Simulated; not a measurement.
Born–Oppenheimer molecular dynamics of CH$_{6}$FSi (9 atoms, charge 0, multiplicity 2). It starts at the highest image of a converged band. Of that band: Neighbouring images differ by up to 1.5 eV, so the band resolves the path poorly. A vibrational analysis at the climbing image gives one clearly imaginary mode, 1207i cm⁻¹: a first-order saddle point.

Level of theory: UKS B3LYP-D4/def2-SVP.

* ensemble: NVE (velocity Verlet)
* time step: 0.5 fs
* steps asked: 200
* starting velocities drawn for: 100 K
* seed: 6657

Frames 2.5 fs apart, positions in Å, forces in eV/Å.

Velocities at 50.0 fs (Å/ps):

```
Si -1.66 -0.37 -0.44
F -2.00 0.06 3.06
C 4.77 -0.29 -6.01
H 7.56 5.18 -2.36
H 20.34 -1.81 -6.73
H 2.91 2.40 -3.34
H -9.61 5.46 -29.99
H -4.52 11.22 -27.26
H 10.55 -9.76 95.95
```

```xyz
9
Properties=species:S:1:pos:R:3:forces:R:3 time_fs=50.0 energy_less_start_eV=-0.585 T=747
Si -0.062 0.011 -0.143 0.97 -0.49 4.42
F -0.066 -0.131 1.790 -0.27 0.24 -4.59
C 1.757 0.010 -0.599 -0.64 0.87 -0.39
H 2.206 -0.958 -0.419 0.41 -0.42 0.31
H 1.733 0.149 -1.698 0.23 0.07 0.02
H 2.335 0.855 -0.150 -0.28 -0.59 -0.13
H -0.695 1.277 -0.505 -0.32 0.38 0.06
H -0.753 -1.133 -0.795 -0.11 -0.06 0.30
H 0.610 -0.562 6.732 0.00 0.00 0.00
9
Properties=species:S:1:pos:R:3:forces:R:3 time_fs=52.5 energy_less_start_eV=-0.578 T=739
Si -0.065 0.010 -0.140 0.74 0.12 3.60
F -0.072 -0.130 1.791 -0.28 0.24 -4.67
C 1.768 0.012 -0.615 -0.66 0.23 -0.26
H 2.236 -0.957 -0.416 0.17 -0.08 0.24
H 1.789 0.147 -1.714 0.04 0.05 0.05
H 2.335 0.845 -0.162 -0.08 -0.25 0.05
H -0.724 1.296 -0.575 0.09 -0.27 0.45
H -0.766 -1.106 -0.852 -0.01 -0.04 0.53
H 0.636 -0.587 6.972 0.00 0.00 0.00
9
Properties=species:S:1:pos:R:3:forces:R:3 time_fs=55.0 energy_less_start_eV=-0.623 T=789
Si -0.067 0.009 -0.129 0.62 0.42 2.90
F -0.078 -0.129 1.776 -0.25 0.24 -4.63
C 1.774 0.014 -0.632 -0.57 -0.95 -0.06
H 2.275 -0.960 -0.399 -0.29 0.52 0.02
H 1.847 0.147 -1.727 -0.14 0.02 0.03
H 2.330 0.821 -0.170 0.26 0.39 0.36
H -0.749 1.300 -0.617 0.33 -0.57 0.72
H -0.781 -1.083 -0.877 0.04 -0.08 0.68
H 0.663 -0.611 7.212 0.00 0.00 0.00
9
Properties=species:S:1:pos:R:3:forces:R:3 time_fs=57.5 energy_less_start_eV=-0.807 T=993
Si -0.067 0.008 -0.111 0.78 0.31 2.44
F -0.085 -0.127 1.747 -0.19 0.24 -4.38
C 1.779 0.012 -0.650 -0.32 -0.48 0.47
H 2.299 -0.936 -0.380 -0.33 0.26 -0.07
H 1.897 0.149 -1.739 -0.26 -0.01 0.02
H 2.338 0.816 -0.159 0.00 0.22 0.13
H -0.756 1.273 -0.619 0.29 -0.33 0.72
H -0.794 -1.065 -0.863 0.02 -0.22 0.66
H 0.689 -0.635 7.452 0.00 0.00 0.00
9
Properties=species:S:1:pos:R:3:forces:R:3 time_fs=60.0 energy_less_start_eV=-1.062 T=1273
Si -0.065 0.009 -0.089 1.15 -0.18 2.05
F -0.093 -0.124 1.704 -0.09 0.22 -3.74
C 1.781 0.008 -0.665 -0.28 0.77 0.94
H 2.305 -0.899 -0.364 0.00 -0.51 0.03
H 1.933 0.150 -1.749 -0.32 -0.02 0.05
H 2.345 0.823 -0.142 -0.41 -0.23 -0.30
H -0.747 1.229 -0.578 -0.02 0.34 0.46
H -0.805 -1.061 -0.809 -0.03 -0.38 0.52
H 0.715 -0.660 7.691 0.00 0.00 0.00
9
Properties=species:S:1:pos:R:3:forces:R:3 time_fs=62.5 energy_less_start_eV=-1.311 T=1549
Si -0.061 0.009 -0.062 1.36 -0.68 1.12
F -0.101 -0.120 1.650 0.04 0.14 -2.40
C 1.782 0.008 -0.675 -0.42 0.68 1.12
H 2.310 -0.889 -0.347 0.00 -0.54 -0.06
H 1.949 0.150 -1.756 -0.33 -0.05 0.06
H 2.331 0.820 -0.140 -0.30 -0.08 -0.30
H -0.739 1.205 -0.510 -0.31 0.90 0.13
H -0.818 -1.078 -0.726 -0.03 -0.38 0.33
H 0.742 -0.684 7.931 0.00 0.00 0.00
9
Properties=species:S:1:pos:R:3:forces:R:3 time_fs=65.0 energy_less_start_eV=-1.460 T=1713
Si -0.055 0.007 -0.033 0.95 -0.46 -1.08
F -0.109 -0.116 1.588 0.18 -0.01 0.09
C 1.781 0.010 -0.680 -0.59 -0.51 1.08
H 2.313 -0.907 -0.335 -0.31 0.14 -0.32
H 1.945 0.147 -1.761 -0.32 -0.07 0.03
H 2.300 0.814 -0.154 0.17 0.47 0.06
H -0.747 1.230 -0.433 -0.16 0.58 0.00
H -0.833 -1.117 -0.622 0.07 -0.15 0.13
H 0.768 -0.708 8.171 0.00 0.00 0.00
9
Properties=species:S:1:pos:R:3:forces:R:3 time_fs=67.5 energy_less_start_eV=-1.298 T=1533
Si -0.046 0.005 -0.006 0.29 0.28 -4.55
F -0.116 -0.112 1.526 0.26 -0.25 3.93
C 1.777 0.011 -0.679 -0.71 -0.64 1.00
H 2.299 -0.920 -0.340 -0.27 0.35 -0.30
H 1.923 0.140 -1.763 -0.29 -0.06 0.02
H 2.277 0.833 -0.166 0.29 0.39 0.09
H -0.763 1.287 -0.356 0.24 -0.23 -0.06
H -0.843 -1.165 -0.511 0.19 0.16 -0.13
H 0.794 -0.733 8.410 0.00 0.00 0.00
9
Properties=species:S:1:pos:R:3:forces:R:3 time_fs=70.0 energy_less_start_eV=-0.856 T=1046
Si -0.036 0.004 0.011 -0.05 0.85 -8.10
F -0.122 -0.109 1.478 0.21 -0.50 8.16
C 1.770 0.008 -0.674 -0.77 0.54 0.82
H 2.271 -0.915 -0.361 0.17 -0.14 0.02
H 1.883 0.129 -1.764 -0.24 -0.02 0.07
H 2.270 0.872 -0.175 0.01 -0.34 -0.24
H -0.766 1.332 -0.283 0.44 -0.68 -0.25
H -0.842 -1.204 -0.408 0.22 0.31 -0.48
H 0.821 -0.757 8.650 0.00 0.00 0.00
9
Properties=species:S:1:pos:R:3:forces:R:3 time_fs=72.5 energy_less_start_eV=-0.585 T=747
Si -0.027 0.004 0.011 -0.08 0.88 -9.15
F -0.128 -0.108 1.454 0.16 -0.60 10.11
C 1.758 0.008 -0.664 -0.75 0.92 0.37
H 2.252 -0.917 -0.382 0.39 -0.35 0.20
H 1.830 0.117 -1.761 -0.16 0.01 0.09
H 2.264 0.893 -0.197 -0.04 -0.57 -0.25
H -0.744 1.340 -0.225 0.33 -0.57 -0.54
H -0.828 -1.226 -0.334 0.15 0.27 -0.83
H 0.847 -0.781 8.890 0.00 0.00 0.00
9
Properties=species:S:1:pos:R:3:forces:R:3 time_fs=75.0 energy_less_start_eV=-0.797 T=981
Si -0.018 0.006 -0.008 -0.13 0.28 -6.38
F -0.134 -0.108 1.462 0.23 -0.46 8.18
C 1.743 0.012 -0.653 -0.40 -0.30 -0.15
H 2.253 -0.935 -0.393 0.05 0.29 0.07
H 1.767 0.106 -1.752 -0.04 0.03 0.02
H 2.258 0.884 -0.232 0.28 0.00 0.10
H -0.703 1.315 -0.200 -0.03 0.02 -0.81
H -0.805 -1.232 -0.309 0.04 0.15 -1.03
H 0.874 -0.806 9.130 0.00 0.00 0.00
9
Properties=species:S:1:pos:R:3:forces:R:3 time_fs=77.5 energy_less_start_eV=-1.154 T=1375
Si -0.009 0.008 -0.041 -0.45 -0.46 -1.92
F -0.138 -0.110 1.495 0.34 -0.20 4.19
C 1.726 0.015 -0.642 0.23 -0.96 -0.57
H 2.258 -0.939 -0.399 -0.19 0.56 -0.02
H 1.702 0.096 -1.743 0.10 0.02 -0.05
H 2.268 0.874 -0.261 0.38 0.36 0.26
H -0.665 1.292 -0.222 -0.38 0.59 -0.90
H -0.780 -1.228 -0.345 -0.03 0.08 -1.00
H 0.900 -0.830 9.369 0.00 0.00 0.00
```

Of the whole run (100 fs, mean temperature of the second half 1133 K): The conserved energy stayed within 0.17 meV per atom of its start (net change -0.011 meV per atom), so the integration is sound. The kinetic energy rose, since the run started high on the potential surface and went downhill. It ends in pieces (CH5FSi + H), so much of that is their flight and rotation, not heat. A run of 0.1 ps of so small a system gives no equilibrium averages.

Time of the run: 6 min on 2 threads of Arm Neoverse V1, with other jobs on the host, peak memory 0.2 GiB.
